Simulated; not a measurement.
**Abstraction of H: CH3N + SiH3(CC) → CH2N + C2H4Si**

Species: CH3N (methanimine) `C=N`, singlet; SiH3(CC), doublet; CH2N `C=[N]`, doublet; C2H4Si (ethynylsilane) `C#C[SiH3]`, singlet. A radical takes H: the energy is the difference in strength between the N–H bond broken and the C–H bond made.

Shapes, held fixed at every level: PBE0-D4/def2-TZVP. Programs: an electronic-structure code. The zero-point and thermal change to 298 K, harmonic and unscaled (PBE0-D4/def2-TZVP), is -8.4 kJ/mol.

(1) Estimate ΔH(298 K) of this reaction.

Answers

(1) B2PLYP/def2-TZVPP gives ΔH(298 K) = -195.9 kJ/mol; the levels span -204.9 to -190.1. The median of the levels is -199.5. No measured value is set beside it here. Spin contamination: SiH3(CC) (⟨S²⟩ up to 1.16), CH2N (⟨S²⟩ up to 0.93). Open shells run unrestricted unless RO is named. Core time is wall time times threads, on shared x86 and Arm servers, and rough.

```csv
level,kind,ΔH(298 K) (kJ/mol),core time (sum over the molecules)
PBE-D4/def2-TZVPP,GGA,-190.1,20 s
B3LYP-D4/def2-TZVPP,global hybrid,-199.5,32 s
BHLYP-D4/def2-TZVPP,global hybrid,-204.9,27 s
r2SCAN0-D4/def2-TZVPP,global hybrid,-193.1,33 s
wB97M-V/def2-TZVPP,range-separated hybrid,-199.5,1.7 min
wB97X-V/def2-TZVPP,range-separated hybrid,-201.2,87 s
B2PLYP/def2-TZVPP,double hybrid,-195.9,29 s
```

Time and hardware: 32 timed runs behind this (inputs of 4 to 7 atoms) needed 0.85 to 88 s of wall time each (median 2.2 s), on 2 threads of AMD EPYC 7R13 (where recorded). Of these: BHLYP-D4/def2-TZVPP single point (4 runs), 0.85 to 11 s each; PBE0-D4/def2-TZVP vibrational analysis (4 runs), 4.1 to 88 s each. This isn't a like-for-like benchmark. Some hosts were shared, and the program was a development build.
